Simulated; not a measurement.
# One arrangement of a pair

The pair of H2S (SMILES S, atoms 1–3) and C3H9N (SMILES CN(C)C, atoms 4–16), both closed shells, in one local arrangement (a lower one may exist), relaxed at PBE0-D4/def2-TZVP:

S1  (0.525, 0.042, -3.732)
H2  (0.306, 0.779, -2.633)
H3  (-0.669, -0.559, -3.628)
C4  (-0.792, -0.861, 0.006)
N5  (0.191, -0.403, 0.955)
C6  (-0.419, 0.331, 2.036)
C7  (1.229, 0.363, 0.314)
H8  (-0.308, -1.454, -0.774)
H9  (-1.530, -1.491, 0.508)
H10  (-1.335, -0.029, -0.483)
H11  (-1.159, -0.295, 2.540)
H12  (-0.926, 1.253, 1.695)
H13  (0.341, 0.615, 2.768)
H14  (1.705, -0.232, -0.469)
H15  (1.992, 0.643, 1.044)
H16  (0.849, 1.297, -0.148)
(Å)

Computed with an electronic-structure code (basis: def2-TZVPPD, with def2-QZVPPD for the basis limit); correlated methods freeze the cores. B3LYP uses VWN-RPA correlation. Extrapolation: Hartree–Fock as exp(−7.88 √X), correlation as X^−2.97. Interaction energies count from these two fragments, frozen as in the pair, with the counterpoise correction; negative means bound.

What is the interaction energy by CCSD(T) at an estimated basis limit (MP2 extrapolated from triple and quadruple zeta, plus CCSD(T) − MP2 in triple zeta)? (An estimate is asked for; the value comes from the calculation.)

The calculation gives: -5.0 kJ/mol. Hartree–Fock alone gives 4.1 kJ/mol at the basis limit, so without correlation the pair would not bind at this distance. It counts from the two fragments frozen as in the pair.

The same quantity by other methods in triple zeta, and each one's difference from that estimate:
```tsv
method	E_int (kJ/mol)	difference
PBE-D4	-6.1	-1.1
revPBE-D4	-3.9	1.1
BLYP-D4	-3.6	1.4
r2SCAN-D4	-5.3	-0.4
B97M-V	-5.4	-0.4
PBE0-D4	-5.4	-0.4
B3LYP-D4	-4.2	0.7
HSE06-D4	-5.4	-0.4
wB97X-V	-4.9	0.0
wB97M-V	-4.7	0.3
B2PLYP	-0.4	4.6
HF	4.1	9.1
MP2	-4.4	0.5
CCSD	-2.9	2.1
CCSD(T)	-4.2	0.8
```
Differences are method less estimate.

Which atoms make the shortest contact between the fragments?

H2 and H16, 2.60 Å apart.

Basis-set superposition shift (counterpoise-corrected less uncorrected): CCSD(T) 2.0; MP2 2.0; HF 0.2; PBE0-D4 0.3; wB97M-V 0.3 kJ/mol.

No T1 diagnostic of these runs exceeds 0.011.

For scale, one of the runs: CCSD(T)/def2-TZVPPD, 386 basis functions (an equivalent command: `dft run in.yaml --threads 2 --backend cuda`). The run took 14 s on 2 CPU threads and a share of one NVIDIA H100 (shared host), with 0.89 GiB of host memory at its peak.
